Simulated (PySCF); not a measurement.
Gas-phase reaction: 2 CH₃CCl₃ + C₄H₆ (cyclic) → 2 CCl₃ + 2 C₃H₆ (propylene)

Method: PySCF energies plus ideal-gas RRHO corrections (1 bar). † marks an energy on the PBE0/def2-TZVP geometry and frequencies; other levels use their own. MP2 freezes the core. 6-31G* has spherical d functions here. Open shells (unrestricted): CCl₃ (multiplicity 2); the rest are closed-shell singlets. MP2 isn't extrapolated to the basis-set limit; its ΔH°(298 K) is 360.2 kJ in def2-SVP and 356.3 kJ in def2-TZVPP. The harmonic model lacks anharmonicity and excited electronic states, which grow with temperature; levels with a mode under 35 cm⁻¹ are left out. Internal rotation in CH₃CCl₃, C₃H₆ (propylene) is treated as a harmonic vibration of one conformer, which makes the entropy rough.

```
level               ΔE electronic, kJ  ΔH°(298 K), kJ  ΔS°(298 K), J/K  ΔG°(600 K), kJ
------------------  -----------------  --------------  ---------------  --------------
HF/6-31G*                         210             194              236              51
HF/def2-TZVP†                     179             166              232              26
MP2/def2-SVP†                     374             360              232             221
PBE/def2-TZVP†                    277             263              232             124
PBE0/def2-QZVP†                   290             276              232             137
PBE0/def2-TZVP                    292             279              232             140
r2SCAN/def2-TZVP†                 273             260              232             120
ωB97M-V/def2-TZVP†                327             313              232             174
ωB97X-V/def2-TZVP†                322             309              232             169
```
ΔH° is lowest at HF/def2-TZVP† and highest at MP2/def2-SVP†. No reference value is set beside these.
